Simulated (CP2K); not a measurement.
# C3H8S (2-propanethiol): PM3

What is the vertical ionisation energy of C3H8S (2-propanethiol) at PM3? 

Program for the calculation: CP2K 2026.2.

4 further runs of the same task are left out: 4 that didn't finish.

### Step 1. The molecule

C3H8S: 12 atoms, total charge 0, spin state singlet. SMILES: `CC(C)S`. The coordinates come from a PBE0-D4/def2-TZVP relaxation. This is one conformer, not always the lowest.

Bond lengths: C1–C2 1.518 Å, C2–C3 1.518 Å, C2–S4 1.822 Å, C1–H5 1.090 Å, C1–H6 1.094 Å, C1–H7 1.094 Å, C2–H8 1.095 Å, C3–H9 1.095 Å, C3–H10 1.094 Å, C3–H11 1.090 Å, S4–H12 1.344 Å. Some angles: C1–C2–C3 112.3°, C1–C2–S4 111.9°, C3–C2–S4 111.9°, C1–C2–H8 109.0°, C3–C2–H8 109.0°, S4–C2–H8 102.2°, C2–C1–H5 111.4°, C2–C1–H6 110.6°, C2–C1–H7 110.4°, C2–C3–H9 110.4°.

### Step 2. A single-point energy at PM3

File job.inp:

```
&GLOBAL
 PROJECT job
 RUN_TYPE ENERGY
 PRINT_LEVEL MEDIUM
&END GLOBAL
&FORCE_EVAL
 METHOD QUICKSTEP
 &DFT
  &QS
   METHOD PM3
   EPS_DEFAULT 1.0E-10
   &SE
    &COULOMB
     CUTOFF [angstrom] 50
     RC_RANGE [angstrom] 0
    &END COULOMB
    &EXCHANGE
     CUTOFF [angstrom] 50
     RC_RANGE [angstrom] 0
    &END EXCHANGE
   &END SE
  &END QS
  &POISSON
   PERIODIC NONE
   POISSON_SOLVER ANALYTIC
  &END POISSON
  &SCF
   SCF_GUESS ATOMIC
   EPS_SCF 1.0E-07
   MAX_SCF 30
   &OT
    MINIMIZER DIIS
    PRECONDITIONER FULL_ALL
   &END OT
   &OUTER_SCF
    EPS_SCF 1.0E-07
    MAX_SCF 8
   &END OUTER_SCF
  &END SCF
  &PRINT
   &MOMENTS
    PERIODIC F
    REFERENCE COM
    MAX_MOMENT 1
   &END MOMENTS
   &MO_CUBES
    NLUMO 5
    NHOMO -1
    WRITE_CUBE F
   &END MO_CUBES
   &HIRSHFELD OFF
   &END HIRSHFELD
  &END PRINT
 &END DFT
 &SUBSYS
  &CELL
   ABC 13.2 13.7 13.3
   PERIODIC NONE
  &END CELL
  &COORD
   C      5.768350     7.761650     5.936900
   C      6.715750     6.596750     6.158300
   C      7.485950     6.719250     7.460200
   S      5.862850     4.992350     6.022100
   H      5.240350     7.669050     4.987400
   H      5.022450     7.807250     6.735500
   H      6.318650     8.707650     5.940100
   H      7.426450     6.551850     5.326100
   H      8.055750     7.653550     7.480700
   H      6.800750     6.728050     8.312600
   H      8.177550     5.886650     7.592200
   H      5.040850     5.170850     7.070600
  &END COORD
 &END SUBSYS
&END FORCE_EVAL
```

The run is started by

```sh
$ OMP_NUM_THREADS=1 cp2k.psmp job.inp > job.out
```

What it wrote:

```text
CP2K| version string:                                       CP2K version 2026.2
[...]
 GLOBAL| Method name                                                        CP2K
[...]
 GLOBAL| Run type                                                         ENERGY
[...]
                             - Atoms:                                         12
[...]
                             - Spherical basis functions:                     24
[...]
 Number of electrons:                                                         26
[...]
     1 OT DIIS     0.15E+00    0.0     0.34948408       -19.5897272317 -1.96E+01
[...]
     7 OT DIIS     0.15E+00    0.0     0.00000005       -24.4566376369 -4.38E-12
  *** SCF run converged in     7 steps ***
  Core-core repulsion energy [eV]:                           1708.33255072316501
  Core Hamiltonian energy [eV]:                              -980.38708607567617
  Two-electron integral energy [eV]:                        -2786.88883845086093
  Electronic energy [eV]:                                   -2373.83150530110652
  Total energy [eV]:                                         -665.49895457794162
  Atomic reference energy [eV]:                               664.91575939295785
  Heat of formation [kcal/mol]:                               -13.44880152419893
[...]
 SE_DIPOLE| Moment [Debye]         -0.10340599      -1.75990897      -1.08720731
 SE_DIPOLE| Derivative [a.u.]       0.00000000       0.00000000       0.00000000
 *** WARNING in qs_scf_post_se.F:140 :: Printing of MO cube files not ***
 *** implemented for Semi-Empirical method.                           ***
 ENERGY| Total FORCE_EVAL ( QS ) energy [hartree]            -24.456637636883606
[...]
```

Wall time 0.54 s (1 thread of Arm Neoverse V1, shared host).

### Step 3. The doublet cation, same level

File run.inp:

```
&GLOBAL
    PROJECT_NAME run
    RUN_TYPE ENERGY
    PRINT_LEVEL MEDIUM
&END GLOBAL

&FORCE_EVAL
    METHOD QUICKSTEP
    &DFT
        CHARGE 1
        MULTIPLICITY 2
        UKS T
        &QS
            METHOD PM3
            EPS_DEFAULT 1.0E-10
            &SE
                &COULOMB
                    CUTOFF [angstrom] 50
                    RC_RANGE [angstrom] 0
                &END COULOMB
                &EXCHANGE
                    CUTOFF [angstrom] 50
                    RC_RANGE [angstrom] 0
                &END EXCHANGE
            &END SE
        &END QS
        &POISSON
            PERIODIC NONE
            POISSON_SOLVER ANALYTIC
        &END POISSON
        &SCF
            SCF_GUESS ATOMIC
            EPS_SCF 1.0E-07
            MAX_SCF 30
            &OT
                MINIMIZER DIIS
                PRECONDITIONER FULL_ALL
            &END OT
            &OUTER_SCF
                EPS_SCF 1.0E-07
                MAX_SCF 8
            &END OUTER_SCF
        &END SCF
        &PRINT
            &MOMENTS
                PERIODIC F
                REFERENCE COM
                MAX_MOMENT 1
            &END MOMENTS
            &MO_CUBES
                NLUMO 5
                NHOMO -1
                WRITE_CUBE F
            &END MO_CUBES
            &HIRSHFELD OFF
            &END HIRSHFELD
        &END PRINT
    &END DFT
    &SUBSYS
        &CELL
            ABC 13.2 13.7 13.3
            PERIODIC NONE
        &END CELL
        &COORD
            C      5.768350     7.761650     5.936900
            C      6.715750     6.596750     6.158300
            C      7.485950     6.719250     7.460200
            S      5.862850     4.992350     6.022100
            H      5.240350     7.669050     4.987400
            H      5.022450     7.807250     6.735500
            H      6.318650     8.707650     5.940100
            H      7.426450     6.551850     5.326100
            H      8.055750     7.653550     7.480700
            H      6.800750     6.728050     8.312600
            H      8.177550     5.886650     7.592200
            H      5.040850     5.170850     7.070600
        &END COORD
    &END SUBSYS
&END FORCE_EVAL
```

The run is started by

```sh
$ OMP_NUM_THREADS=1 cp2k.psmp -i run.inp -o run.out
```

What it wrote:

```text
CP2K| version string:                                       CP2K version 2026.2
[...]
 GLOBAL| Method name                                                        CP2K
[...]
 GLOBAL| Run type                                                         ENERGY
[...]
                             - Atoms:                                         12
[...]
                             - Spherical basis functions:                     24
[...]
 Number of electrons:                                                         13
[...]
     1 OT DIIS     0.15E+00    0.0     0.18206828       -19.3227234804 -1.93E+01
[...]
    11 OT DIIS     0.15E+00    0.0     0.00000004       -24.1269007577 -6.10E-12
  *** SCF run converged in    11 steps ***
  Core-core repulsion energy [eV]:                           1708.33255072316501
  Core Hamiltonian energy [eV]:                              -943.85954199575269
  Two-electron integral energy [eV]:                        -2841.99873302668993
  Electronic energy [eV]:                                   -2364.85890850909755
  Total energy [eV]:                                         -656.52635778593253
  Atomic reference energy [eV]:                               664.91575939295785
  Heat of formation [kcal/mol]:                               193.46421236795067
[...]
 SE_DIPOLE| Moment [Debye]          1.33178023       1.77325401      -0.28782419
 SE_DIPOLE| Derivative [a.u.]       0.00000000       0.00000000       0.00000000
 *** WARNING in qs_scf_post_se.F:140 :: Printing of MO cube files not ***
 *** implemented for Semi-Empirical method.                           ***
 ENERGY| Total FORCE_EVAL ( QS ) energy [hartree]            -24.126900757667620
[...]
```

It took 0.89 s on 1 thread of Arm Neoverse V1, shared host.

### Step 4. Summary of results

At PM3:

| quantity | value |
| --- | --- |
| singlet C3H8S: total energy | -24.45664 Eh |
| singlet C3H8S: dipole moment | 2.07 D |
| singlet C3H8S: heat of formation | -13.4 kcal/mol |
| doublet cation: total energy | -24.12690 Eh |
| doublet cation: heat of formation | 193.5 kcal/mol |
| vertical ionisation energy (to the doublet cation) | 8.973 eV |

**Reading.** The vertical ionisation energy comes to 8.97 eV (207 kcal/mol).
